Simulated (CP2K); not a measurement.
# C4H10O (2-methyl-1-propanol): B3LYP/6-31G(d) (spherical functions)

Aim: the energy change on altering one bond length of C4H10O (2-methyl-1-propanol) at B3LYP/6-31G* (spherical functions), from 2 runs. 

The results are computed with CP2K 2026.2.

2 further runs of the same task are left out: 1 that didn't finish, 1 set aside as unsound or not needed.

## Step 1: The molecule

The species is C4H10O (15 atoms), meant as a singlet with charge 0. As SMILES, `CC(C)CO`. The shape is that of a PBE0-D4/def2-TZVP optimisation. This is one conformer, not always the lowest.

Bond lengths: C1–C2 1.521 Å, C2–C3 1.521 Å, C2–C4 1.522 Å, C4–O5 1.411 Å, C1–H6 1.093 Å, C1–H7 1.093 Å, C1–H8 1.096 Å, C2–H9 1.097 Å, C3–H10 1.093 Å, C3–H11 1.095 Å, C3–H12 1.092 Å, C4–H13 1.093 Å, C4–H14 1.102 Å, O5–H15 0.960 Å. Some angles: C1–C2–C3 111.1°, C1–C2–C4 111.5°, C3–C2–C4 109.7°, C2–C4–O5 114.1°, C1–C2–H9 108.4°, C3–C2–H9 108.8°, C4–C2–H9 107.1°, C2–C1–H6 112.0°, C2–C1–H7 111.1°, C2–C1–H8 110.8°.

## Step 2: The energy at B3LYP/6-31G(d) (spherical functions)

Input file run.inp:

```
&FORCE_EVAL
 METHOD Quickstep
 &DFT
  BASIS_SET_FILE_NAME ./6_31gs.basis
  POTENTIAL_FILE_NAME POTENTIAL
  ! Quickstep
  &QS
   METHOD GAPW
   EPS_DEFAULT 1.0E-10
  &END
  ! plane-wave cutoff in Ry
  &MGRID
   CUTOFF 280
   REL_CUTOFF 50
   NGRIDS 4
  &END
  &POISSON
   PERIODIC NONE
   POISSON_SOLVER MULTIPOLE
  &END
  ! self-consistent field
  &SCF
   SCF_GUESS ATOMIC
   EPS_SCF 1.0E-07
   MAX_SCF 150
   ADDED_MOS 3
   &DIAGONALIZATION
    ALGORITHM STANDARD
   &END
   &MIXING
    METHOD DIRECT_P_MIXING
    ALPHA 0.4
   &END
  &END
  &XC
   &XC_FUNCTIONAL
    &HYB_GGA_XC_B3LYP
    &END
   &END
   &HF
    FRACTION 0.2
    &SCREENING
     EPS_SCHWARZ 1.0E-10
    &END
    &MEMORY
     MAX_MEMORY 1050
    &END
   &END
  &END
  &PRINT
   &MOMENTS
    PERIODIC F
    REFERENCE COM
    MAX_MOMENT 1
   &END
   &MO ON
    ENERGIES T
    OCCUPATION_NUMBERS T
    NDIGITS 6
    &EACH
     QS_SCF 0
    &END
    ADD_LAST NUMERIC
   &END
   &LOWDIN ON
   &END
   &HIRSHFELD OFF
   &END
  &END
 &END
 ! atoms, cell and kinds
 &SUBSYS
  ! vacuum box
  &CELL
   ABC 10.6 10.9 10.8
   PERIODIC NONE
  &END
  &COORD
   C     -0.894400    -0.093100     1.101200
   C      0.344700     0.123400     0.245900
   C      1.128800    -1.169000     0.078800
   C     -0.012300     0.687300    -1.122400
   O     -0.647600     1.946300    -1.078300
   H     -1.432100     0.840900     1.285900
   H     -0.631200    -0.507000     2.077500
   H     -1.582400    -0.796400     0.619200
   H      0.983900     0.863600     0.742600
   H      2.031500    -1.015500    -0.518300
   H      0.523400    -1.931600    -0.421700
   H      1.433000    -1.573600     1.046800
   H      0.899800     0.836400    -1.706300
   H     -0.629200    -0.045900    -1.666100
   H     -1.515900     1.834100    -0.684800
  &END
  &TOPOLOGY
   &CENTER_COORDINATES
   &END
  &END
  &KIND C
   BASIS_SET 6-31Gs
   POTENTIAL ALL
   LEBEDEV_GRID 194
   RADIAL_GRID 100
  &END
  &KIND O
   BASIS_SET 6-31Gs
   POTENTIAL ALL
   LEBEDEV_GRID 194
   RADIAL_GRID 100
  &END
  &KIND H
   BASIS_SET 6-31Gs
   POTENTIAL ALL
   LEBEDEV_GRID 194
   RADIAL_GRID 100
  &END
 &END
&END
&GLOBAL
 PROJECT_NAME run
 RUN_TYPE ENERGY
 PRINT_LEVEL MEDIUM
&END
```

Run with:

```
$ OMP_NUM_THREADS=1 cp2k.psmp -i run.inp -o run.out
```

Standard output:

```text
CP2K| version string:                                       CP2K version 2026.2
[...]
 GLOBAL| Method name                                                        CP2K
[...]
 GLOBAL| Run type                                                         ENERGY
[...]
 DFT| Spin restricted Kohn-Sham (RKS) calculation                            RKS
 DFT| Multiplicity                                                             1
[...]
 DFT| Charge                                                                   0
[...]
 FUNCTIONAL| HYB_GGA_XC_B3LYP:
[...]
 QS| Method:                                                                GAPW
[...]
 QS| Density cutoff [a.u.]:                                                140.0
[...]
 QS| Relative density cutoff [a.u.]:                                        25.0
[...]
                             - Atoms:                                         15
[...]
                             - Spherical basis functions:                     90
[...]
 Number of electrons:                                                         42
[...]
     1 P_Mix/Diag. 0.40E+00    4.2     0.49032864      -234.5229825859 -2.35E+02
[...]
    14 DIIS/Diag.  0.80E-07    1.5     0.00000003      -233.6565763426 -7.11E-13
  *** SCF run converged in    14 steps ***
[...]
  Overlap energy of the core charge distribution:               0.00000725448204
  Self energy of the core charge distribution:               -203.46584629276731
  Core Hamiltonian energy:                                    -30.26884927027405
  Hartree energy:                                              73.42448488184263
  Exchange-correlation energy:                                -12.14035584350188
  Hartree-Fock Exchange energy:                                -6.51927528337731
[...]
                     Mulliken Population Analysis
 #  Atom  Element  Kind  Atomic population                           Net charge
       1     C        1          6.460622                             -0.460622
       2     C        1          6.075561                             -0.075561
       3     C        1          6.449136                             -0.449136
       4     C        1          6.009429                             -0.009429
       5     O        2          8.631575                             -0.631575
       6     H        3          0.865062                              0.134938
       7     H        3          0.850430                              0.149570
       8     H        3          0.862410                              0.137590
       9     H        3          0.866801                              0.133199
      10     H        3          0.856389                              0.143611
      11     H        3          0.860566                              0.139434
      12     H        3          0.855089                              0.144911
[...]
  Dipole moment [Debye]
    X= -0.5906986E+00 Y= -0.1312055E+01 Z=  0.7432244E+00  Total=      1.6195045
 ENERGY| Total FORCE_EVAL ( QS ) energy [hartree]           -233.656576342626664
[...]
```

It took 25 s on 1 thread of Arm Neoverse V2, shared host; peak memory 0.75 GiB.

## Step 3: The distorted shape at the same level

Input file mol.inp:

```
&GLOBAL
 PROJECT_NAME mol
 RUN_TYPE ENERGY
 PRINT_LEVEL MEDIUM
&END

&FORCE_EVAL
 METHOD QUICKSTEP
 &DFT
  BASIS_SET_FILE_NAME ./6_31gs.basis
  POTENTIAL_FILE_NAME POTENTIAL
  &QS
   METHOD GAPW
   EPS_DEFAULT 1.0E-10
  &END
  &MGRID
   CUTOFF 280
   REL_CUTOFF 50
   NGRIDS 4
  &END
  &POISSON
   PERIODIC NONE
   POISSON_SOLVER MULTIPOLE
  &END
  &SCF
   SCF_GUESS ATOMIC
   EPS_SCF 1.0E-07
   MAX_SCF 80
   ADDED_MOS 3
   &DIAGONALIZATION
    ALGORITHM STANDARD
   &END
   &MIXING
    METHOD DIRECT_P_MIXING
    ALPHA 0.4
   &END
  &END
  &XC
   &XC_FUNCTIONAL
    &HYB_GGA_XC_B3LYP
    &END
   &END
   &HF
    FRACTION 0.2
    &SCREENING
     EPS_SCHWARZ 1.0E-10
    &END
    &MEMORY
     MAX_MEMORY 1050
    &END
   &END
  &END
  &PRINT
   &MOMENTS
    PERIODIC F
    REFERENCE COM
    MAX_MOMENT 1
   &END
   &MO ON
    ENERGIES T
    OCCUPATION_NUMBERS T
    NDIGITS 6
    &EACH
     QS_SCF 0
    &END
    ADD_LAST NUMERIC
   &END
   &LOWDIN ON
   &END
   &HIRSHFELD OFF
   &END
  &END
 &END
 &SUBSYS
  &CELL
   ABC 10.6 10.9 10.8
   PERIODIC NONE
  &END
  &COORD
   SCALED T
   C    0.39443868   0.49078440   0.58477778
   C    0.51133491   0.51064679   0.50558333
   C    0.58530660   0.39207798   0.49011111
   C    0.47765566   0.56238073   0.37888889
   O    0.41772170   0.67788532   0.38297222
   H    0.34371226   0.57647248   0.60187963
   H    0.41926887   0.45281193   0.67517593
   H    0.32953302   0.42626147   0.54014815
   H    0.64400047   0.66004661   0.60676407
   H    0.67046698   0.40616055   0.43482407
   H    0.52819340   0.32211468   0.44376852
   H    0.61400472   0.35495872   0.57974074
   H    0.56370283   0.57605963   0.32482407
   H    0.41945755   0.49511468   0.32854630
   H    0.33580660   0.66759174   0.41940741
  &END
  &KIND C
   BASIS_SET 6-31Gs
   POTENTIAL ALL
   LEBEDEV_GRID 194
   RADIAL_GRID 100
  &END
  &KIND O
   BASIS_SET 6-31Gs
   POTENTIAL ALL
   LEBEDEV_GRID 194
   RADIAL_GRID 100
  &END
  &KIND H
   BASIS_SET 6-31Gs
   POTENTIAL ALL
   LEBEDEV_GRID 194
   RADIAL_GRID 100
  &END
 &END
&END
```

Run with:

```
$ OMP_NUM_THREADS=1 cp2k.psmp mol.inp > mol.out
```

Standard output:

```text
CP2K| version string:                                       CP2K version 2026.2
[...]
 GLOBAL| Method name                                                        CP2K
[...]
 GLOBAL| Run type                                                         ENERGY
[...]
 DFT| Spin restricted Kohn-Sham (RKS) calculation                            RKS
 DFT| Multiplicity                                                             1
[...]
 DFT| Charge                                                                   0
[...]
 FUNCTIONAL| HYB_GGA_XC_B3LYP:
[...]
 QS| Method:                                                                GAPW
[...]
 QS| Density cutoff [a.u.]:                                                140.0
[...]
 QS| Relative density cutoff [a.u.]:                                        25.0
[...]
                             - Atoms:                                         15
[...]
                             - Spherical basis functions:                     90
[...]
 Number of electrons:                                                         42
[...]
     1 P_Mix/Diag. 0.40E+00    4.2     0.49019639      -234.2525468283 -2.34E+02
[...]
    18 DIIS/Diag.  0.59E-07    1.5     0.00000005      -233.4928235842 -1.99E-13
  *** SCF run converged in    18 steps ***
[...]
  Overlap energy of the core charge distribution:               0.00000652053004
  Self energy of the core charge distribution:               -203.46584629276731
  Core Hamiltonian energy:                                    -30.67580959144921
  Hartree energy:                                              73.81473129331968
  Exchange-correlation energy:                                -11.98168949316780
  Hartree-Fock Exchange energy:                                -6.46748172032109
[...]
                     Mulliken Population Analysis
 #  Atom  Element  Kind  Atomic population                           Net charge
       1     C        1          6.493887                             -0.493887
       2     C        1          5.863585                              0.136415
       3     C        1          6.480045                             -0.480045
       4     C        1          6.038340                             -0.038340
       5     O        2          8.618024                             -0.618024
       6     H        3          0.840726                              0.159274
       7     H        3          0.828551                              0.171449
       8     H        3          0.848686                              0.151314
       9     H        3          1.161580                             -0.161580
      10     H        3          0.833369                              0.166631
      11     H        3          0.847608                              0.152392
      12     H        3          0.832317                              0.167683
[...]
  Dipole moment [Debye]
    X= -0.1991529E+01 Y= -0.2924646E+01 Z= -0.3352701E+00  Total=      3.5541732
 ENERGY| Total FORCE_EVAL ( QS ) energy [hartree]           -233.492823584205127
[...]
```

It took 31 s on 1 thread of Arm Neoverse V2, shared host; peak memory 0.75 GiB.

## Step 4: Results

Level: B3LYP/6-31G* (spherical functions).

| quantity | value |
| --- | --- |
| first shape: total energy | -233.65658 Eh |
| first shape: dipole moment | 1.62 D |
| first shape: HOMO energy | -7.05 eV |
| first shape: LUMO energy | 1.98 eV |
| first shape: HOMO–LUMO gap | 9.03 eV |
| distorted shape: total energy | -233.49282 Eh |
| distorted shape: dipole moment | 3.55 D |
| distorted shape: HOMO energy | -6.07 eV |
| distorted shape: LUMO energy | -2.48 eV |
| distorted shape: HOMO–LUMO gap | 3.59 eV |
| energy change with the C2–H9 bond stretched from 1.097 to 2.413 Å | 4.456 eV |

One bond (distorted shape) is far stretched, which a spin-restricted single reference describes badly; a broken-symmetry solution may lie lower. With the C2–H9 bond stretched from 1.097 to 2.413 Å the energy rises by 4.46 eV (430 kJ/mol). The first shape isn't relaxed at this level, so the change isn't measured from a minimum. A restricted reference can't describe the breaking bond well at this length.
